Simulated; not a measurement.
Basis sets compared for the cluster C₆ (the lowest singlet isomer of a short search). The state is a singlet with charge 0. Geometry PBE0-D4/def2-SVP. The program on 2 threads of Arm Neoverse V1 on a shared host; times are rough, and most runs start from earlier orbitals.

```xyz
6

C    -0.124    0.234    1.451
C    -0.295   -0.818    0.662
C     0.092   -0.173   -1.075
C     0.398    1.104   -0.894
C    -0.274   -1.338   -0.558
C     0.203    0.991    0.413
```

The structure comes from a short search, and lower isomers may exist.

Binding counts from free atoms (C triplet) in the same basis, without a counterpoise term.

| level | functions | energy (Eh) | HOMO (eV) | LUMO (eV) | binding per atom (eV) | wall time |
| --- | --- | --- | --- | --- | --- | --- |
| PBE-D4/def2-SVP | 84 | -227.8313 | -7.49 | -5.05 | 6.00 | 0.95 s |
| PBE-D4/def2-TZVP (with forces) | 186 | -228.0755 | -7.56 | -5.25 | 5.89 | 2.6 s |
| r2SCAN-D4/def2-TZVP | 186 | -228.2122 | -7.84 | -5.30 | 5.51 | 4.6 s |
| PBE0-D4/def2-SVP | 84 | -227.8174 | -8.74 | -4.30 | 5.68 | 1 s |
| PBE0-D4/def2-TZVP | 186 | -228.0620 | -8.75 | -4.46 | 5.58 | 2.9 s |

(1) Estimate the rows for PBE-D4/def2-TZVPD, r2SCAN-D4/def2-TZVPD, PBE0-D4/def2-TZVPD.

## Answers

(1) 
| level | functions | energy (Eh) | HOMO (eV) | LUMO (eV) | binding per atom (eV) | wall time |
| --- | --- | --- | --- | --- | --- | --- |
| PBE-D4/def2-TZVPD | 222 | -228.0762 | -7.58 | -5.27 | 5.90 | 3.2 s |
| r2SCAN-D4/def2-TZVPD | 222 | -228.2127 | -7.85 | -5.31 | 5.51 | 6.5 s |
| PBE0-D4/def2-TZVPD | 222 | -228.0626 | -8.76 | -4.48 | 5.58 | 4 s |
